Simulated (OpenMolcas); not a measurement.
**Li2 (lithium dimer) at KT2/ANO-XS-VDZP (DKH2)**

What is the energy change on altering one bond length of Li2 (lithium dimer) at KT2/ANO-XS-VDZP (DKH2)? 

Program for the calculation: OpenMolcas 26.06.

## 1. Starting point

Li2: 2 atoms, total charge 0, spin state singlet. As SMILES, `[Li][Li]`. Geometry: the measured bond length.

Bond lengths: Li1–Li2 2.673 Å.

## 2. A single-point energy at KT2/ANO-XS-VDZP (DKH2)

The input, job.inp:

```
>>> EXPORT MOLCAS_PRINT=2
&GATEWAY
COORD
2
angstrom
Li       0.000000       0.000000       0.000000
Li       0.000000       0.000000       2.672900
BASIS
ANO-XS-VDZP
GROUP
NoSym
&SEWARD
RELATIVISTIC
R02E00
GRIDINPUT
Grid=SG1Grid
End of Grid
&SCF
KSDFT
KT2
PRORBITALS
0
```

On the command line:

```console
$ export MOLCAS_MEM=1860
$ pymolcas job.inp > job.log
```

The program printed:

```text
--- Start Module: gateway ---
[...]
--- Stop Module: gateway /rc=_RC_ALL_IS_WELL_ ---
--- Start Module: seward ---
[...]
      Basis functions           12
--- Stop Module: seward /rc=_RC_ALL_IS_WELL_ ---
--- Start Module: scf ---
[...]
       Convergence after   7 Iterations
[...]
::    Total KS-DFT energy                             -15.3090873451
[...]
      Total spin, S                                     0.0000000000
[...]
      Total electronic charge=    6.000000
      Total            charge=   -0.000000
[...]
      Dipole Moment (debye):
      Origin of the operator (angstrom)=    0.0000    0.0000    1.3364
                   X=  6.5004E-14               Y=  3.1992E-14               Z= -1.7574E-12           Total=  1.7589E-12
      Quadrupole Moment (debye*angstrom):
[...]
--- Stop Module: scf /rc=_RC_ALL_IS_WELL_ ---
[...]
```

Wall time 1.9 s (1 thread of Arm Neoverse V1, shared host); peak memory 0.37 GiB.

## 3. The distorted shape, same level

The input, job.input:

```
&GATEWAY
Coord
2
angstrom
Li       0.000000       0.000000      -4.009300
Li       0.000000       0.000000       2.672900
Basis=ANO-XS-VDZP
Group=NoSym
&SEWARD
Relativistic=R02E00
GridInput
Grid=SG1Grid
End of Grid
&SCF
KSDFT=KT2
PrOrbitals=0
```

On the command line:

```console
$ export MOLCAS_MEM=1860
$ pymolcas job.input > job.log
```

The program printed:

```text
--- Start Module: gateway ---
[...]
--- Stop Module: gateway /rc=_RC_ALL_IS_WELL_ ---
--- Start Module: seward ---
[...]
      Basis functions           12
--- Stop Module: seward /rc=_RC_ALL_IS_WELL_ ---
--- Start Module: scf ---
[...]
       Convergence after   5 Iterations
[...]
::    Total KS-DFT energy                             -15.2585903570
[...]
      Total spin, S                                     0.0000000000
[...]
      Total electronic charge=    6.000000
      Total            charge=   -0.000000
[...]
      Dipole Moment (debye):
      Origin of the operator (angstrom)=    0.0000    0.0000   -0.6682
                   X=  1.0185E-13               Y=  9.9355E-15               Z=  3.0995E-06           Total=  3.0995E-06
      Quadrupole Moment (debye*angstrom):
[...]
--- Stop Module: scf /rc=_RC_ALL_IS_WELL_ ---
[...]
```

Run time: 1.8 s. Hardware: 1 thread of Arm Neoverse V1, shared host; peak memory 0.37 GiB.

## 4. Summary of results

At KT2/ANO-XS-VDZP (DKH2):

| quantity | value |
| --- | --- |
| first shape: total energy | -15.30909 Eh |
| first shape: dipole moment | 0.00 D |
| first shape: HOMO energy | -3.18 eV |
| first shape: LUMO energy | -1.57 eV |
| first shape: HOMO–LUMO gap | 1.61 eV |
| distorted shape: total energy | -15.25859 Eh |
| distorted shape: dipole moment | 0.00 D |
| distorted shape: HOMO energy | -2.81 eV |
| distorted shape: LUMO energy | -2.67 eV |
| distorted shape: HOMO–LUMO gap | 0.15 eV |
| energy change with the Li1–Li2 bond stretched from 2.673 to 6.682 Å | 1.374 eV |

In words: One bond (distorted shape) is far stretched, which a spin-restricted single reference describes badly; a broken-symmetry solution may lie lower. With the Li1–Li2 bond stretched from 2.673 to 6.682 Å the energy rises by 1.37 eV (32 kcal/mol). The first shape isn't relaxed at this level, so the change isn't measured from a minimum. A restricted reference can't describe the breaking bond well at this length.
